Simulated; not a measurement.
A made-up structure of C3H5O (charge +1), closed shell:

| atom | x (Å) | y (Å) | z (Å) |
| --- | --- | --- | --- |
| C1 | -0.1859 | 1.5646 | -0.6900 |
| C2 | 0.1465 | 0.3009 | -0.5257 |
| O3 | -0.2293 | -0.2901 | 0.6964 |
| C4 | 0.0155 | -1.4701 | 0.9915 |
| H5 | 0.0802 | 2.0653 | -1.6126 |
| H6 | -0.7192 | 2.1195 | 0.0728 |
| H7 | 0.6740 | -0.3622 | -1.2005 |
| H8 | -0.3302 | -1.8021 | 1.9682 |
| H9 | -0.0121 | 1.3290 | 0.3287 |

It is relaxed with PBE-D4/def2-SVP and then PBE0-D4/def2-TZVP. Atoms count as bonded within 1.22 times the sum of their covalent radii (H–H: 0.88 Å). The end point is not checked to be a true minimum.

Q: Does its bonding change? (Judge from chemistry; the calculation decides.)

A: By the calculation: No: no bond forms or breaks.

Where it ends: The first stage lowers the energy by 4.01 eV in 20 steps. It ends as C₃H₅O ([CH][O][CH][CH3]), total charge +1:
```
9
angstrom
C -0.1110 1.5767 -0.3953
C -0.0732 0.1341 -0.5728
O 0.0297 -0.6525 0.4122
C 0.4846 -1.3416 1.3632
H 0.6791 2.0158 -1.0205
H -1.0547 1.9642 -0.8018
H -0.1532 -0.3724 -1.5327
H -0.3715 -1.7514 1.9342
H 0.0094 1.8818 0.6424
```

Labels in which every atom is bracketed show which atoms are joined, not bond orders.

For scale, one of the runs: PBE0-D4/def2-TZVP relaxation, 154 basis functions, launched by `dft run in.yaml --threads 2 --pin off --events-out ev --progress --plain --max-ram 4352MiB`. Hardware: 2 CPU threads of an Arm Neoverse V2, shared host. Wall time about 77 s.
